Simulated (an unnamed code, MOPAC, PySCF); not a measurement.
Pair of molecules: H2O (SMILES O) (first 3 atoms) with CH4O (SMILES CO); geometry from B3LYP-D3(BJ)/def2-TZVP, rigid monomers moved along the line of their centres of mass till O1···H9 is 2.20 Å.
(charge 0, multiplicity 1):
```xyz
9

O      0.1449    -0.0084    -0.1527
H     -0.3232    -0.7063    -0.6240
H     -0.1457     0.8188    -0.5522
C      0.6466    -0.2644     3.7264
O     -0.5196    -0.0763     2.9482
H      1.1486    -1.2138     3.5024
H      0.3429    -0.2801     4.7735
H      1.3721     0.5478     3.5935
H     -0.2664    -0.0618     2.0126
```

Monomers are frozen at their geometry in the pair; levels with a basis set take the counterpoise correction.

Cores are frozen in the correlated methods. Rows in 6-31G* carry no dispersion term and start afresh at each structure (6-31G* with six Cartesian d functions). The state reached by AM1 isn't checked.

The values were computed with the unnamed code; MOPAC for AM1 (differences of heats of formation); PySCF for 6-31G* rows. Each number belongs to the level named beside it.

What is the computed interaction energy (B3LYP/6-31G*)?

-5.1 kcal/mol

Give the interaction energy at the level AM1.

-2.9 kcal/mol

What is the computed interaction energy (MP2/aug-cc-pVDZ)?

-4.3 kcal/mol
